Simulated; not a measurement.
**C3H4F2 (cis-1,2-difluorocyclopropane): HSE06/def2-SVP**

What is the energy change on altering one bond length of C3H4F2 (cis-1,2-difluorocyclopropane) at HSE06/def2-SVP? 

Program for the calculation: unnamed code.

50 further runs of the same task are left out: 50 set aside as unsound or not needed. Runs told in other sessions of the task aren't counted.

**1. The molecule**

The species is C3H4F2 (9 atoms), meant as a singlet with charge 0. As SMILES, `FC1CC1F`. The coordinates come from a PBE0-D4/def2-TZVP relaxation.

Bond lengths: F1–C2 1.356 Å, C2–C3 1.495 Å, C2–C4 1.489 Å, C3–C4 1.495 Å, C4–F5 1.356 Å, C2–H6 1.084 Å, C3–H7 1.083 Å, C3–H8 1.084 Å, C4–H9 1.084 Å. Some angles: F1–C2–C3 117.2°, F1–C2–C4 117.5°, C3–C2–C4 60.1°, C2–C3–C4 59.7°, C2–C4–C3 60.1°, C2–C4–F5 117.4°, C3–C4–F5 117.2°, F1–C2–H6 112.2°, C3–C2–H6 120.8°, C4–C2–H6 119.9°.

**2. A single-point energy at HSE06/def2-SVP**

The input, input.yaml:

```yaml
crystal:
  periodic: [false, false, false]
  atoms:
    - symbol: F
      position_ang: [-0.169600, 1.608000, -1.012600]
    - symbol: C
      position_ang: [0.216800, 0.825500, 0.025400]
    - symbol: C
      position_ang: [0.580500, -0.591100, -0.284000]
    - symbol: C
      position_ang: [-0.696000, -0.279700, 0.428900]
    - symbol: F
      position_ang: [-1.848900, -0.425100, -0.270300]
    - symbol: H
      position_ang: [0.755400, 1.385300, 0.781900]
    - symbol: H
      position_ang: [1.394400, -1.070200, 0.245000]
    - symbol: H
      position_ang: [0.461700, -0.872500, -1.323800]
    - symbol: H
      position_ang: [-0.820200, -0.522400, 1.478400]
basis:
  gaussian:
    orbitals: def2-SVP
hamiltonian:
  xc: {name: HSE06}
accuracy: high
output:
  orbitals: {seedname: orbitals}
```

Started as:

```sh
$ dft run input.yaml --threads 1 --pin off --max-ram 2610MiB --events-out events.jsonl --progress --plain --runs-dir runs
```

Log:

```text
Warning: RAYON_NUM_THREADS=1 ignored (pool sized by the plan → 1); use --threads N
Functional definition: HSE06
  name "HSE06"
  parameter a = 0.25
  parameter omega = 0.11/bohr
  exchange = pbe_x - a*pbe_x_sr(omega) + a*exact_x_sr(omega)
  correlation = pbe_c
2132 factors; integrals over basis functions are off by at most 3.5e-9 eV
86 factors; integrals over basis functions are off by at most 1.7e-9 eV
mean field evaluation 1: about -8588.8635 eV, gradient 3.9e1 eV
mean field evaluation 2: about -8588.5602 eV, gradient 4.0e1 eV
mean field evaluation 4: about -8592.3832 eV, gradient 2.0e0 eV
mean field evaluation 8: about -8592.6417 eV, gradient 1.7e-1 eV
mean field evaluation 16: about -8592.6418 eV, gradient 1.3e-5 eV
mean field -8592.64178506 eV, -315.7737612992 hartree, gradient 7.5e-8 eV, S^2 0.000000; 0 other end points of the search recorded, 0 dependent functions left out
reference -8592.64178756 eV, -315.7737613910 hartree; 20, 20 occupied and 70, 70 virtual orbitals, 2132 factors
Total energy: -8592.64178756 eV, -315.7737613910 hartree
```

Run time: 6.3 s. Hardware: 1 thread of Arm Neoverse V2, shared host; peak memory 0.31 GiB.

**3. The distorted shape, same level**

The input, run.yaml:

```yaml
basis:
  gaussian:
    orbitals: def2-SVP
crystal:
  periodic: [false, false, false]
  atoms:
    - {symbol: F, position_ang: [-0.074563, 1.833114, -0.180784]}
    - {symbol: C, position_ang: [0.311837, 1.050614, 0.857216]}
    - {symbol: C, position_ang: [0.675537, -0.365986, 0.547816]}
    - {symbol: C, position_ang: [-0.600963, -0.054586, 1.260716]}
    - {symbol: F, position_ang: [-1.753863, -0.199986, 0.561516]}
    - {symbol: H, position_ang: [0.850437, 1.610414, 1.613716]}
    - {symbol: H, position_ang: [1.489437, -0.845086, 1.076816]}
    - {symbol: H, position_ang: [0.461700, -0.872500, -1.323800]}
    - {symbol: H, position_ang: [-0.725163, -0.297286, 2.310216]}
hamiltonian:
  xc: {name: HSE06}
accuracy: high
output:
  orbitals: {seedname: orbitals}
```

Started as:

```sh
$ dft run run.yaml --threads 1 --pin off --max-ram 2610MiB --events-out events.jsonl --progress --plain --runs-dir runs
```

Log:

```text
Warning: RAYON_NUM_THREADS=1 ignored (pool sized by the plan → 1); use --threads N
[... 6 set-up lines as earlier in the session ...]
2133 factors; integrals over basis functions are off by at most 3.6e-9 eV
91 factors; integrals over basis functions are off by at most 1.6e-9 eV
mean field evaluation 1: about -8583.1817 eV, gradient 4.4e1 eV
mean field evaluation 2: about -8575.7426 eV, gradient 6.1e1 eV
mean field evaluation 4: about -8588.7066 eV, gradient 5.1e0 eV
mean field evaluation 8: about -8588.9967 eV, gradient 3.0e-1 eV
mean field evaluation 16: about -8588.9970 eV, gradient 3.3e-5 eV
mean field -8588.99698750 eV, -315.6398174593 hartree, gradient 7.3e-8 eV, S^2 0.000000; 0 other end points of the search recorded, 0 dependent functions left out
reference -8588.99699021 eV, -315.6398175588 hartree; 20, 20 occupied and 70, 70 virtual orbitals, 2133 factors
Total energy: -8588.99699021 eV, -315.6398175588 hartree
```

Run time: 6.9 s. Hardware: 1 thread of Arm Neoverse V2, shared host; peak memory 0.31 GiB.

**4. Results**

Level: HSE06/def2-SVP.

| quantity | value |
| --- | --- |
| first shape: total energy | -315.77376 Eh |
| first shape: HOMO energy | -7.71 eV |
| first shape: LUMO energy | 1.05 eV |
| first shape: HOMO–LUMO gap | 8.76 eV |
| distorted shape: total energy | -315.63982 Eh |
| distorted shape: HOMO energy | -7.73 eV |
| distorted shape: LUMO energy | -2.83 eV |
| distorted shape: HOMO–LUMO gap | 4.90 eV |
| energy change with the C3–H8 bond stretched from 1.084 to 1.951 Å | 3.645 eV |

In words: With the C3–H8 bond stretched from 1.084 to 1.951 Å the energy rises by 3.64 eV (352 kJ/mol). The first shape isn't relaxed at this level, so the change isn't measured from a minimum. A restricted reference can't describe the breaking bond well at this length.
